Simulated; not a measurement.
Antifluorite Mg2Si, treated with r²SCAN (plane waves, PAW).

Run with plane-wave cutoff 560 eV, 10×10×10 k mesh, Fermi–Dirac smearing 0.01 eV, scalar-relativistic PAW data made under PBE.

The cell has the measured lattice parameters. Conventional cell: a = 6.3470 Å, b = 6.3470 Å, c = 6.3470 Å, α = 90.00°, β = 90.00°, γ = 90.00°.

```
CELL_PARAMETERS angstrom
      0.00000     3.17350     3.17350
      3.17350     0.00000     3.17350
      3.17350     3.17350     0.00000
ATOMIC_POSITIONS crystal
  Mg 0.25000 0.25000 0.25000
  Mg 0.75000 0.75000 0.75000
  Si 0.00000 0.00000 0.00000
```

Task: List the 5 lowest band energies at Γ above −25 eV (eV, relative to the valence band maximum), grouping those that round alike.

Result: At Γ: -9.52, 0.00 (×3), 2.48.

Note: cell and atoms aren't relaxed at this level (pressure -0.2 GPa).

The program is a quantum-chemistry and plane-wave code.
